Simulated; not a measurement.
in.yaml

```yaml
crystal:
  periodic: [false, false, false]
  atoms:
    - {symbol: Al, position_ang: [0.000000, -0.040411, 0.546399]}
    - {symbol: C, position_ang: [0.000000, -0.040411, -1.298648]}
    - {symbol: H, position_ang: [0.000000, 3.076616, 2.011075]}
    - {symbol: H, position_ang: [0.000000, -1.472887, 1.219513]}
    - {symbol: H, position_ang: [0.000000, -0.040411, -2.382337]}
basis:
  gaussian: {orbitals: cc-pVDZ}
magnetization: {spin_polarized: false}
hamiltonian: {pseudopotentials: {relativity: none}}
correlation: {method: bccd_t, electrons: all}
```

```sh
$ dft run in.yaml --threads 1 --pin off --events-out ev --progress --plain --max-ram 2393MiB
```

Q: Roughly how long does this take on 1 thread of Arm Neoverse V1, shared host, and how much host memory?

A: 5.5 s wall and 0.2 GiB.

```
444 factors; integrals over basis functions are off by at most 9.2e-4 eV
mean field evaluation 1: about -7645.5632 eV, gradient 3.4e1 eV
mean field evaluation 2: about -7645.5648 eV, gradient 3.4e1 eV
mean field evaluation 4: about -7651.3770 eV, gradient 6.2e0 eV
mean field evaluation 8: about -7651.8851 eV, gradient 2.9e-1 eV
mean field evaluation 16: about -7651.8207 eV, gradient 1.7e0 eV
mean field evaluation 32: about -7651.0516 eV, gradient 1.2e-1 eV
mean field evaluation 64: about -7651.0506 eV, gradient 7.9e-2 eV
mean field evaluation 96: about -7651.0506 eV, gradient 2.9e-1 eV
mean field evaluation 128: about -7648.7325 eV, gradient 1.2e0 eV
mean field evaluation 160: about -7648.8951 eV, gradient 1.4e0 eV
...
cycle   9  -7.23588020 eV  change   -1.4e-2 eV  update   3.7e-3
cycle  10  -7.23063011 eV  change    5.3e-3 eV  update   1.6e-3
cycle  11  -7.22913947 eV  change    1.5e-3 eV  update   1.1e-3
cycle  12  -7.23002782 eV  change   -8.9e-4 eV  update   7.0e-4
cycle  13  -7.22916579 eV  change    8.6e-4 eV  update   3.3e-4
cycle  14  -7.22949238 eV  change   -3.3e-4 eV  update   2.0e-4
cycle  15  -7.22964521 eV  change   -1.5e-4 eV  update   1.3e-4
cycle  16  -7.22957109 eV  change    7.4e-5 eV  update   6.4e-5
cycle  17  -7.22951076 eV  change    6.0e-5 eV  update   3.2e-5
cycle  18  -7.22950437 eV  change    6.4e-6 eV  update   1.3e-5
perturbative correction -0.57522415 eV, -0.0211390976 hartree
WARN: these amplitudes may be one of several solutions (largest doubles amplitude 0.51, level shift 0.98 eV)
Total energy: -7659.69116543 eV, -281.4884584043 hartree
```
